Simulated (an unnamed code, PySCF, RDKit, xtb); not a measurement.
# Which structure has the formula CHFO?

Task: start from the formula CHFO, draw up candidate structures, narrow them down in stages, and characterise the one that lies lowest at 600 K.

The funnel: GFN2-xTB relaxations, single points with a density functional, relaxations at PBE0-D3(BJ)/def2-SVP, harmonic vibrations, and a last energy at a higher level. All values are calculated.

4 further runs of the same task are left out: 4 set aside as unsound or not needed.

### Step 1. Possible bonding patterns

A program enumerates the bonding patterns with one Lewis structure each (two rings at most, one unusual centre or charged pair), with their diastereomers. O–O, O–halogen and N–halogen bonds and N–N–N chains are not drawn. That gives 3 candidates.

```csv
label,SMILES,spin
c033,O[C]F,triplet
c240,O[C]F,singlet
c281,O=CF,singlet
```

Candidates are built by distance geometry, with a force field where one applies, in up to four conformers (letters a to d). 10 starts with atoms placed at random are added, to find patterns that the rules miss.

### Step 2. First filter: tight binding

All 13 starts are relaxed the same way. One of them, c429 (atoms placed at random), in full:

File start.xyz:

```xyz
4
c429
C      0.433500     0.677710    -0.999130
F      0.248420    -1.045200    -1.505410
O     -0.031100     1.330870     0.392700
H     -0.001020    -1.428030    -0.614530
```

Started as:

```console
$ xtb start.xyz --gfn 2 --opt
```

Standard output, cut to the lines that bear on the results:

```text
* xtb version 6.7.1
[...]
          :  # basis functions                  13          :
[...]
          :  # electrons                        18          :
[...]
          :  Hamiltonian                  GFN2-xTB          :
[...]
          :  net charge                          0          :
          :  unpaired electrons                  0          :
[...]
   *** convergence criteria satisfied after 14 iterations ***
[...]
   *** GEOMETRY OPTIMIZATION CONVERGED AFTER 31 ITERATIONS ***
[...]
   *** convergence criteria satisfied after 3 iterations ***
[...]
         ::                     SUMMARY                     ::
         :::::::::::::::::::::::::::::::::::::::::::::::::::::
         :: total energy             -11.345702533321 Eh    ::
         :: gradient norm              0.000394707050 Eh/a0 ::
         :: HOMO-LUMO gap              5.232271000463 eV    ::
         ::.................................................::
         :: SCC energy               -11.434684538493 Eh    ::
         :: -> isotropic ES            0.017405252381 Eh    ::
         :: -> anisotropic ES          0.002043764079 Eh    ::
         :: -> anisotropic XC          0.000897697947 Eh    ::
         :: -> dispersion             -0.000699933501 Eh    ::
         :: repulsion energy           0.088982005172 Eh    ::
         :: add. restraining           0.000000000000 Eh    ::
         :: total charge               0.000000000000 e     ::
         :::::::::::::::::::::::::::::::::::::::::::::::::::::
[...]
         9        2.0000           -0.4544393             -12.3659 (HOMO)
        10                         -0.2621569              -7.1337 (LUMO)
[...]
          | TOTAL ENERGY              -11.345702533321 Eh   |
          | GRADIENT NORM               0.000394707050 Eh/α |
          | HOMO-LUMO GAP               5.232271000463 eV   |
           -------------------------------------------------
[...]
```

### Step 3. Distinct minima at GFN2-xTB

13 of the 13 relaxations converged; 5 ended on a minimum already found. 8 distinct structures remain:

```csv
label,start,SMILES after,spin,energy (kcal/mol),note
c664,random and drawn,O=CF,singlet,0.0,
c240a,drawn and random,[OH][C][F] ‡,singlet,40.6,
c756,random,F.[C-]#[O+],singlet,45.4,fell apart
c085,random,F.[C-]#[O+],singlet,48.2,fell apart
c429,random,F.[C-]#[O+],singlet,49.6,fell apart
c033a,drawn,O[C]F,triplet,107.5,
c924,random,[CH]1[O][F]1 ‡,singlet,165.9,
c918,random,[C][F].[OH] ‡,singlet,194.7,fell apart
```

‡ marks the bonded skeleton alone, with all bonds drawn single: no Lewis structure was assigned that passes a check against the bond lengths.

GFN2-xTB has no spin polarisation, so it can't rank spin states and is rough for open shells.

### Step 4. Single points on the low minima

A choice of the minima (the low ones first, few conformers of a pattern, up to a cap) and the lowest that fell apart get a single point at r2SCAN-D4/def2-SVP on the tight-binding geometry, and one at HF/STO-3G for comparison. The lowest singlets are also tried as triplets at the same geometry (label ending in t). The first, c664:

File input.yaml:

```yaml
crystal:
  periodic: [false, false, false]
  atoms:
    - {symbol: C, position_ang: [-0.190119, -0.638584, 0.383891]}
    - {symbol: F, position_ang: [-0.590687, 0.254622, 1.300373]}
    - {symbol: O, position_ang: [-0.915054, -1.439493, -0.068796]}
    - {symbol: H, position_ang: [0.873569, -0.469895, 0.168512]}
basis:
  gaussian:
    orbitals: def2-SVP
hamiltonian:
  xc: r2scan
  dispersion: d4
scf:
  lower_state_search: "off"
```

Started as:

```console
$ dft run input.yaml --threads 1 --pin off --max-ram 2610MiB --events-out events.jsonl --progress --plain --runs-dir runs
```

Standard output, cut to the lines that bear on the results:

```text
Warning: RAYON_NUM_THREADS=1 ignored (pool sized by the plan → 1); use --threads N
Functional definition: r2SCAN
  name "r2SCAN"
[...]
507 factors; their error is unknown
[...]
mean field -5809.70584965 eV, -213.5027520146 hartree, gradient 2.6e-7 eV, S^2 0.000000; 0 other end points of the search recorded, 0 dependent functions left out
reference -5809.70585381 eV, -213.5027521675 hartree; 12, 12 occupied and 35, 35 virtual orbitals, 507 factors
Total energy: -5809.71318036 eV, -213.5030214131 hartree
Checks for a lower state left out: stability, starts, cluster_reference, orbital_swaps, neighbouring_geometries, increment
```

Run time: 3.3 s. Hardware: 1 thread of AMD EPYC (Zen 3), shared host.

Relative energies in kcal/mol, each column from its lowest structure that stays in one piece:

```csv
label,SMILES,spin,GFN2-xTB,HF/STO-3G,r2SCAN-D4/def2-SVP
c664,O=CF,singlet,0.0,0.0,0.0
c756,F.[C-]#[O+],singlet,45.4,18.8,16.3
c240a,[OH][C][F] ‡,singlet,40.6,32.0,50.1
c033a,O[C]F,triplet,107.5,52.3,92.2
c664t,O=CF,triplet,–,–,123.9
c924,[CH]1[O][F]1 ‡,singlet,165.9,126.0,207.9
c924t,[CH]1[O][F]1 ‡,triplet,–,–,237.9
```

‡ marks the bonded skeleton alone, with all bonds drawn single: no Lewis structure was assigned that passes a check against the bond lengths.

### Step 5. Third filter: density-functional geometries

3 candidates are relaxed at PBE0-D3(BJ)/def2-SVP (chosen among the lowest in one piece, with other spins of them). The first, c664:

File start.xyz:

```xyz
4

C     -0.190119    -0.638584     0.383891
F     -0.590687     0.254622     1.300373
O     -0.915054    -1.439493    -0.068796
H      0.873569    -0.469895     0.168512
```

File calc.py:

```python
# O=CF
from pyscf import gto, dft
from pyscf.geomopt.geometric_solver import kernel as optimise

mol = gto.M(
    atom='start.xyz',
    basis='def2-svp',
    verbose=3,
    max_memory=1860,
    charge=0,
)

ks = dft.RKS(mol, xc='pbe0')
ks = ks.density_fit(auxbasis='def2-universal-jkfit')
ks.grids.level = 4
ks.max_cycle = 100
ks.disp = 'd3bj'
ks.conv_tol = 1e-10
converged, mol_eq = optimise(ks, maxsteps=100, convergence_set='GAU_TIGHT')
print('converged:', converged)
print(mol_eq.tostring())

ks.reset(mol_eq)
mol = mol_eq
ks.kernel()
if not ks.converged:
    ks = ks.newton().run(ks.mo_coeff, ks.mo_occ)
energy = ks.e_tot
print(f'total energy: {energy:.8f} hartree')
```

Started as:

```console
$ OMP_NUM_THREADS=1 python calc.py
```

Standard output:

```text
#|     Arguments passed to driver run_optimizer():      |#
convergence_set           GAU_TIGHT
maxiter                   100
----------------------------------------------------------
Custom engine selected.
Bonds will be generated from interatomic distances less than 1.20 times sum of covalent radii
12 internal coordinates being used (instead of 12 Cartesians)
Internal coordinate system (atoms numbered from 1):
Distance 1-2
Distance 1-3
Distance 1-4
Angle 2-1-4
Angle 3-1-4
Out-of-Plane 1-2-3-4
Translation-X 1-4
Translation-Y 1-4
Translation-Z 1-4
Rotation-A 1-4
Rotation-B 1-4
Rotation-C 1-4
> ===== Optimization Info: ====
> Job type: Energy minimization
> Maximum number of optimization cycles: 100
> Initial / maximum trust radius (Angstrom): 0.100 / 0.300
> Convergence Criteria:
> Will converge when all 5 criteria are reached:
>  |Delta-E| < 1.00e-06
>  RMS-Grad  < 1.00e-05
>  Max-Grad  < 1.50e-05
>  RMS-Disp  < 4.00e-05
>  Max-Disp  < 6.00e-05
> === End Optimization Info ===

Geometry optimization cycle 1
Cartesian coordinates (Angstrom)
 Atom        New coordinates             dX        dY        dZ
   C  -0.190119  -0.638584   0.383891    0.000000  0.000000  0.000000
   F  -0.590687   0.254622   1.300373    0.000000  0.000000  0.000000
   O  -0.915054  -1.439493  -0.068796    0.000000  0.000000  0.000000
   H   0.873569  -0.469895   0.168512   -0.000000  0.000000  0.000000

WARN: Mole.unit (angstrom) is changed to Bohr

converged SCF energy = -213.387375857086
--------------- DFRKS_Scanner gradients ---------------
         x                y                z
0 C     0.0053802592    -0.0120968471    -0.0123282118
1 F    -0.0029529526     0.0035545010     0.0040916393
2 O     0.0037554604     0.0080201695     0.0057005444
3 H    -0.0061972514     0.0005249780     0.0025459487
----------------------------------------------
cycle 1: E = -213.387375857  dE = -213.387  norm(grad) = 0.0228352
Step    0 : Gradient = 1.142e-02/1.809e-02 (rms/max) Energy = -213.3873758571
Hessian Eigenvalues: 4.50000e-02 5.00000e-02 5.00000e-02 ... 3.38701e-01 5.69873e-01 1.20684e+00

Geometry optimization cycle 2
Cartesian coordinates (Angstrom)
 Atom        New coordinates             dX        dY        dZ
   C  -0.209017  -0.634987   0.392624   -0.018898  0.003597  0.008733
   F  -0.573899   0.267845   1.306378    0.016788  0.013223  0.006005
   O  -0.903203  -1.454486  -0.085648    0.011851 -0.014993 -0.016852
   H   0.864441  -0.471841   0.170206   -0.009128 -0.001946  0.001694
converged SCF energy = -213.387082136472
--------------- DFRKS_Scanner gradients ---------------
         x                y                z
0 C    -0.0123180408    -0.0046675456    -0.0002018101
1 F     0.0064412066     0.0069922430     0.0040051791
2 O     0.0067325780    -0.0029377275    -0.0047434329
3 H    -0.0008614682     0.0006264191     0.0009570412
----------------------------------------------
cycle 2: E = -213.387082136  dE = 0.000293721  norm(grad) = 0.0189339
Step    1 : Displace = 2.048e-02/2.547e-02 (rms/max) Trust = 1.000e-01 (=) Grad = 9.467e-03/1.317e-02 (rms/max) E (change) = -213.3870821365 (+2.937e-04) Quality = -0.894
Hessian Eigenvalues: 4.50052e-02 4.99985e-02 5.00000e-02 ... 5.09169e-01 7.75367e-01 1.14751e+00

Geometry optimization cycle 3
Cartesian coordinates (Angstrom)
 Atom        New coordinates             dX        dY        dZ
   C  -0.201538  -0.633877   0.391128    0.007480  0.001110 -0.001495
   F  -0.583508   0.260371   1.303096   -0.009610 -0.007474 -0.003282
   O  -0.909611  -1.447914  -0.077758   -0.006408  0.006571  0.007890
   H   0.873002  -0.472077   0.167052    0.008561 -0.000236 -0.003154
converged SCF energy = -213.387535244136
--------------- DFRKS_Scanner gradients ---------------
         x                y                z
0 C    -0.0055418668    -0.0030997063    -0.0011024443
1 F     0.0024978494     0.0038219520     0.0025689273
2 O     0.0026569419    -0.0013277441    -0.0019609744
3 H     0.0003749855     0.0006141012     0.0005091429
----------------------------------------------
cycle 3: E = -213.387535244  dE = -0.000453108  norm(grad) = 0.0090789
Step    2 : Displace = 1.059e-02/1.263e-02 (rms/max) Trust = 1.024e-02 (-) Grad = 4.539e-03/6.445e-03 (rms/max) E (change) = -213.3875352441 (-4.531e-04) Quality = 0.991
Hessian Eigenvalues: 4.50022e-02 4.99985e-02 5.00000e-02 ... 5.03850e-01 7.98012e-01 1.12830e+00

Geometry optimization cycle 4
Cartesian coordinates (Angstrom)
 Atom        New coordinates             dX        dY        dZ
   C  -0.194939  -0.633066   0.392505    0.006598  0.000811  0.001377
   F  -0.590905   0.254384   1.299524   -0.007397 -0.005988 -0.003573
   O  -0.912991  -1.441608  -0.072219   -0.003380  0.006306  0.005539
   H   0.877936  -0.473450   0.163110    0.004934 -0.001373 -0.003942
converged SCF energy = -213.387645210016
--------------- DFRKS_Scanner gradients ---------------
         x                y                z
0 C     0.0001666789    -0.0012771214    -0.0000297557
1 F    -0.0002938798     0.0003720511     0.0001075310
2 O     0.0000298923     0.0006075003     0.0000974546
3 H     0.0000821402     0.0003017999    -0.0001650666
----------------------------------------------
cycle 4: E = -213.38764521  dE = -0.000109966  norm(grad) = 0.00154938
Step    3 : Displace = 8.256e-03/1.042e-02 (rms/max) Trust = 1.448e-02 (+) Grad = 7.747e-04/1.288e-03 (rms/max) E (change) = -213.3876452100 (-1.100e-04) Quality = 0.969
Hessian Eigenvalues: 4.64900e-02 4.99950e-02 5.00000e-02 ... 4.87654e-01 8.32793e-01 1.14069e+00

[... 7 lines left out ...]
converged SCF energy = -213.387616707893
[... 19 lines left out ...]
converged SCF energy = -213.38764344236
[... 18 lines left out ...]
converged SCF energy = -213.387647705125
[... 18 lines left out ...]
converged SCF energy = -213.387647871697
[... 18 lines left out ...]
converged SCF energy = -213.387647873964
[... 18 lines left out ...]
converged SCF energy = -213.387647862931
[... 12 lines left out ...]
Geometry optimization cycle 11
Cartesian coordinates (Angstrom)
 Atom        New coordinates             dX        dY        dZ
   C  -0.192352  -0.632551   0.389336    0.001658 -0.000532 -0.001259
   F  -0.583552   0.254965   1.297089    0.003614  0.000421 -0.001406
   O  -0.911855  -1.442039  -0.072458    0.000273  0.000065 -0.000207
   H   0.880892  -0.478080   0.158684    0.001656 -0.002005 -0.002415
converged SCF energy = -213.387647852255
--------------- DFRKS_Scanner gradients ---------------
         x                y                z
0 C    -0.0000577634     0.0001150765     0.0001670262
1 F     0.0000242472    -0.0000228517    -0.0000393877
2 O    -0.0000354556    -0.0000857122    -0.0000796282
3 H     0.0000541430    -0.0000009416    -0.0000358550
----------------------------------------------
cycle 11: E = -213.387647852  dE = 1.06763e-08  norm(grad) = 0.000257489
Step   10 : Displace = 3.254e-05/5.014e-05 (rms/max) Trust = 3.298e-05 (-) Grad = 1.286e-04/2.056e-04 (rms/max) E (change) = -213.3876478523 (+1.068e-08) Quality = -0.128
Hessian Eigenvalues: 4.80059e-03 5.00000e-02 5.00000e-02 ... 4.89841e-01 8.72164e-01 1.42369e+00

Geometry optimization cycle 12
Cartesian coordinates (Angstrom)
 Atom        New coordinates             dX        dY        dZ
   C  -0.192340  -0.632552   0.389322    0.000011 -0.000002 -0.000014
   F  -0.583566   0.254956   1.297088   -0.000014 -0.000009 -0.000001
   O  -0.911855  -1.442025  -0.072442   -0.000000  0.000015  0.000016
   H   0.880895  -0.478083   0.158684    0.000002 -0.000003 -0.000000
converged SCF energy = -213.387647862016
--------------- DFRKS_Scanner gradients ---------------
         x                y                z
0 C    -0.0000558460     0.0000955937     0.0001452163
1 F     0.0000165414    -0.0000249312    -0.0000374136
2 O    -0.0000227548    -0.0000622882    -0.0000619562
3 H     0.0000472295    -0.0000028140    -0.0000336974
----------------------------------------------
cycle 12: E = -213.387647862  dE = -9.76141e-09  norm(grad) = 0.00021737
Step   11 : Displace = 1.656e-05/2.198e-05 (rms/max) Trust = 1.627e-05 (-) Grad = 1.084e-04/1.773e-04 (rms/max) E (change) = -213.3876478620 (-9.761e-09) Quality = 1.090
Hessian Eigenvalues: 4.80256e-03 5.00000e-02 5.00000e-02 ... 4.44046e-01 8.24113e-01 1.14849e+00

Geometry optimization cycle 13
Cartesian coordinates (Angstrom)
 Atom        New coordinates             dX        dY        dZ
   C  -0.192324  -0.632556   0.389297    0.000017 -0.000004 -0.000025
   F  -0.583583   0.254945   1.297088   -0.000017 -0.000011  0.000000
   O  -0.911856  -1.442008  -0.072421   -0.000001  0.000017  0.000021
   H   0.880895  -0.478086   0.158687    0.000001 -0.000003  0.000004
converged SCF energy = -213.387647873925
--------------- DFRKS_Scanner gradients ---------------
         x                y                z
0 C    -0.0000488722     0.0000662611     0.0001092605
1 F     0.0000050916    -0.0000242628    -0.0000307126
2 O    -0.0000061027    -0.0000311020    -0.0000374322
3 H     0.0000350531    -0.0000053508    -0.0000289738
----------------------------------------------
cycle 13: E = -213.387647874  dE = -1.19087e-08  norm(grad) = 0.000157408
Step   12 : Displace = 2.301e-05/3.053e-05 (rms/max) Trust = 2.301e-05 (+) Grad = 7.821e-05/1.314e-04 (rms/max) E (change) = -213.3876478739 (-1.191e-08) Quality = 1.000
Hessian Eigenvalues: 4.80284e-03 5.00000e-02 5.00000e-02 ... 4.45535e-01 8.15180e-01 1.18060e+00

Geometry optimization cycle 14
Cartesian coordinates (Angstrom)
 Atom        New coordinates             dX        dY        dZ
   C  -0.192304  -0.632564   0.389248    0.000019 -0.000008 -0.000049
   F  -0.583592   0.254937   1.297093   -0.000009 -0.000008  0.000004
   O  -0.911860  -1.442001  -0.072401   -0.000004  0.000006  0.000020
   H   0.880887  -0.478075   0.158714   -0.000008  0.000011  0.000027
converged SCF energy = -213.387647886073
--------------- DFRKS_Scanner gradients ---------------
         x                y                z
0 C    -0.0000283257     0.0000276487     0.0000513114
1 F    -0.0000076847    -0.0000135127    -0.0000121755
2 O     0.0000077048    -0.0000022627    -0.0000105460
3 H     0.0000134796    -0.0000063434    -0.0000164492
----------------------------------------------
cycle 14: E = -213.387647886  dE = -1.21484e-08  norm(grad) = 7.25104e-05
Step   13 : Displace = 3.252e-05/5.384e-05 (rms/max) Trust = 3.254e-05 (+) Grad = 3.503e-05/5.939e-05 (rms/max) E (change) = -213.3876478861 (-1.215e-08) Quality = 0.998
Hessian Eigenvalues: 4.80467e-03 4.99833e-02 5.00000e-02 ... 4.50549e-01 8.04676e-01 1.23683e+00

Geometry optimization cycle 15
Cartesian coordinates (Angstrom)
 Atom        New coordinates             dX        dY        dZ
   C  -0.192404  -0.632547   0.389277   -0.000100  0.000017  0.000029
   F  -0.583833   0.254895   1.297177   -0.000241 -0.000042  0.000084
   O  -0.911879  -1.442029  -0.072398   -0.000019 -0.000028  0.000003
   H   0.880772  -0.477888   0.158946   -0.000115  0.000187  0.000232
converged SCF energy = -213.387647889752
--------------- DFRKS_Scanner gradients ---------------
         x                y                z
0 C    -0.0000021554     0.0000061791     0.0000058771
1 F    -0.0000092875    -0.0000035059     0.0000020637
2 O     0.0000021072     0.0000021440     0.0000018148
3 H    -0.0000054916     0.0000006515     0.0000023406
----------------------------------------------
cycle 15: E = -213.38764789  dE = -3.67891e-09  norm(grad) = 1.51184e-05
Step   14 : Displace = 4.907e-05/6.156e-05 (rms/max) Trust = 4.601e-05 (+) Grad = 3.295e-06/4.292e-06 (rms/max) E (change) = -213.3876478898 (-3.679e-09) Quality = 0.739
Hessian Eigenvalues: 4.24712e-03 4.87566e-02 5.00000e-02 ... 4.44896e-01 8.11951e-01 1.23868e+00

Geometry optimization cycle 16
Cartesian coordinates (Angstrom)
 Atom        New coordinates             dX        dY        dZ
   C  -0.192511  -0.632516   0.389353   -0.000106  0.000031  0.000077
   F  -0.584095   0.254859   1.297263   -0.000263 -0.000035  0.000087
   O  -0.911872  -1.442048  -0.072410    0.000007 -0.000019 -0.000012
   H   0.880671  -0.477734   0.159132   -0.000100  0.000154  0.000186
converged SCF energy = -213.387647889005
--------------- DFRKS_Scanner gradients ---------------
         x                y                z
0 C    -0.0000027265    -0.0000019747    -0.0000022603
1 F    -0.0000096826     0.0000021798     0.0000074879
2 O     0.0000021644     0.0000026247     0.0000026504
3 H    -0.0000045901     0.0000025784     0.0000041600
----------------------------------------------
cycle 16: E = -213.387647889  dE = 7.46923e-10  norm(grad) = 1.53178e-05
Step   15 : Displace = 7.296e-06/8.516e-06 (rms/max) Trust = 4.601e-05 (=) Grad = 4.518e-06/7.617e-06 (rms/max) E (change) = -213.3876478890 (+7.469e-10) Quality = -1.891
Hessian Eigenvalues: 4.24712e-03 4.87566e-02 5.00000e-02 ... 4.44896e-01 8.11951e-01 1.23868e+00
Converged! =D

converged: True
C          -0.19251089       -0.63251604        0.38935348
F          -0.58409530        0.25485924        1.29726321
O          -0.91187220       -1.44204821       -0.07240956
H           0.88067115       -0.47773447        0.15913216
converged SCF energy = -213.387647889013
total energy: -213.38764789 hartree
```

Energy change by step (eV): 0.0000, 0.0080, -0.0043, -0.0073, -0.0066, -0.0073, -0.0074, -0.0074, -0.0074, -0.0074, -0.0074, -0.0074, -0.0074, -0.0074, -0.0074, -0.0074.

After the run. Bond lengths: C1–F2 1.329 Å, C1–O3 1.177 Å, C1–H4 1.108 Å. Angles: F2–C1–O3 123.2°, F2–C1–H4 109.5°, O3–C1–H4 127.3°.

### Step 6. Ranking at PBE0-D3(BJ)/def2-SVP

```csv
label,spin,r2SCAN-D4/def2-SVP (kcal/mol),"PBE0-D3(BJ)/def2-SVP, relaxed (kcal/mol)"
c664,singlet,0.0,0.0
c240a,singlet,50.1,47.9
c033a,triplet,92.2,95.3
```

c664: Bond lengths: C1–F2 1.329 Å, C1–O3 1.177 Å, C1–H4 1.108 Å. Angles: F2–C1–O3 123.2°, F2–C1–H4 109.5°, O3–C1–H4 127.3°.

c240a: Bond lengths: C1–F2 1.327 Å, C1–O3 1.288 Å, O3–H4 0.983 Å. Angles: F2–C1–O3 106.9°, C1–O3–H4 111.5°.

c033a: Bond lengths: C1–F2 1.324 Å, C1–O3 1.320 Å, O3–H4 0.973 Å. Angles: F2–C1–O3 122.4°, C1–O3–H4 111.3°.

[end of part 1 of 2]
